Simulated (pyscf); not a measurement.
**Atom transfer: F–GeH₂• + hydrogen fluoride (HF) → F–GeH₂–F + H atom (H•)**

Gas phase, doublet surface, charge 0. Bonds broken: H5–F6. Bonds formed: Ge1–F6. Optimised with ωB97X-D3(BJ)/def2-SVP in PySCF. Correlated levels are frozen-core, on RHF or UHF. ΔMP2 is the change of the MP2 total energy from the triple- to the quadruple-zeta basis.

Transition state (Å):

```xyz
6

Ge    -0.1293     0.4289    -0.1714
F      1.1050     1.4371     0.5231
H      0.4942     0.0002    -1.5092
H     -1.4016     1.2781    -0.1683
H     -0.6825    -1.1194     0.4757
F     -0.0506    -0.7198     1.5185
```

One imaginary mode, 806i cm⁻¹; descent along it reached the two sides named, in the forms told below.

```
bond    change  reactant side (Å)  saddle  product side
------  ------  -----------------  ------  ------------
H5–F6   breaks              0.942   1.283           4.8
Ge1–F6   forms                3.0   2.045         1.731
```

Electronic energies relative to the separated reactants (kcal/mol):

```
level                             barrier  reaction energy  reverse barrier
--------------------------------  -------  ---------------  ---------------
ωB97X-D3(BJ)/def2-TZVP               26.6             +3.2             23.4
PBE/def2-TZVP                        21.8             +6.8             14.9
r²SCAN/def2-TZVP                     22.6             +5.5             17.1
B3LYP-D3(BJ)/def2-TZVP               26.8             +7.9             18.9
PBE0-D3(BJ)/def2-TZVP                26.0             +6.0             20.0
M06-2X/def2-TZVP                     30.6             +3.8             26.9
ωB97M-D3(BJ)/def2-TZVP               29.4             +6.6             22.8
HF/def2-TZVP                         44.6             -0.4             45.0
MP2/def2-QZVPP                       32.4             +2.7             29.6
CCSD/def2-TZVPP                      33.9             +6.6             27.3
CCSD(T)/def2-TZVPP                   31.5             +5.9             25.6
CCSD(T)/def2-TZVPP + ΔMP2(QZVPP)     31.7             +6.2             25.5
```

With CCSD(T)/def2-TZVPP + ΔMP2(QZVPP) energies and thermal terms (ideal gas, 1 atm, RRHO with modes under 100 cm⁻¹ raised to 100, one conformer, R ln 2 for rigid chiral ones), in kcal/mol:

```tsv
T (K)	ΔH‡	ΔG‡	ΔH	ΔG
298	29.2	38.5	+3.0	+6.3
600	29.2	48.0	+3.7	+9.3
900	29.7	57.2	+4.6	+11.9
1200	30.2	66.3	+5.6	+14.2
```

On the reactant side the descent ends in a complex (not fully relaxed), 6.1 kcal/mol under the separated species and 32.7 kcal/mol under the saddle at ωB97X-D3(BJ)/def2-TZVP. At the saddle there is also a short Ge–H contact that neither side keeps. This is the saddle that the search found; another between the same sides may lie lower. The angle at the transferred F is 59°: a side-on saddle, likely not the lowest. The CCSD(T) − MP2 part came from the unnamed code, without density fitting, on the same reference. The frozen core leaves the outer d or s,p core shells of the metals and heavy elements correlated in the MP2 and CC values, and def2-TZVPP describes them poorly, which can shift differences by a few kcal/mol. Elements up to Kr have no core potential and no relativistic terms here.
